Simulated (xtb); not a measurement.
xtb input (GFN1-xTB):

```bash
xtb mol.xyz --gfn 1 --sp --chrg -1 --uhf 1
```
mol.xyz:
```
2

O     -0.00000000    -0.00000000    -0.67368277
O      0.00000000     0.00000000     0.67368277
```

End of the output:

```
         :::::::::::::::::::::::::::::::::::::::::::::::::::::
         ::                     SUMMARY                     ::
         :::::::::::::::::::::::::::::::::::::::::::::::::::::
         :: total energy              -9.417708493018 Eh    ::
         :: gradient norm              0.019028545395 Eh/a0 ::
         :: HOMO-LUMO gap             11.858861120424 eV    ::
         ::.................................................::
         :: SCC energy                -9.420663753193 Eh    ::
         :: -> electrostatic           0.235901068104 Eh    ::
         :: repulsion energy           0.003054788223 Eh    ::
         :: dispersion energy         -0.000099528047 Eh    ::
         :: halogen bond corr.         0.000000000000 Eh    ::
         :: add. restraining           0.000000000000 Eh    ::
         :: total charge              -1.000000000000 e     ::
         :::::::::::::::::::::::::::::::::::::::::::::::::::::

           -------------------------------------------------
          |                Property Printout                |
           -------------------------------------------------

    * Orbital Energies and Occupations

         #    Occupation            Energy/Eh            Energy/eV
      -------------------------------------------------------------
         1        2.0000           -0.4884764             -13.2921
         2        2.0000           -0.3796487             -10.3308
         3        2.0000           -0.2626813              -7.1479
         4        2.0000           -0.2608827              -7.0990
         5        2.0000           -0.2608827              -7.0990
         6        1.5000           -0.0895916              -2.4379
         7        1.5000           -0.0895916              -2.4379 (HOMO)
         8                          0.3462135               9.4210 (LUMO)
      -------------------------------------------------------------
                  HL-Gap            0.4358051 Eh           11.8589 eV
             Fermi-level            0.0193597 Eh            0.5268 eV

  Mulliken/CM5 charges         n(s)   n(p)   n(d)
     1O    -0.50000 -0.50000   1.832  4.668  0.000
     2O    -0.50000 -0.50000   1.832  4.668  0.000

Wiberg/Mayer (AO) data.
largest (>0.10) Wiberg bond orders for each atom

 ---------------------------------------------------------------------------
     #   Z sym  total        # sym  WBO       # sym  WBO       # sym  WBO
 ---------------------------------------------------------------------------
     1   8 O    1.250 --     2 O    1.250
     2   8 O    1.250 --     1 O    1.250
 ---------------------------------------------------------------------------

Topologies differ in total number of bonds
Writing topology from bond orders to xtbtopo.mol

 dipole moment from electron density (au)
     X       Y       Z
  -0.0000  -0.0000  -0.0000  total (Debye):    0.000

           -------------------------------------------------
          | TOTAL ENERGY               -9.417708493018 Eh   |
          | GRADIENT NORM               0.019028545395 Eh/α |
          | HOMO-LUMO GAP              11.858861120424 eV   |
           -------------------------------------------------

------------------------------------------------------------------------
Note: The following floating-point exceptions are signalling: IEEE_DENORMAL
normal termination of xtb
------------------------------------------------------------------------
 total:
 SCF:
```
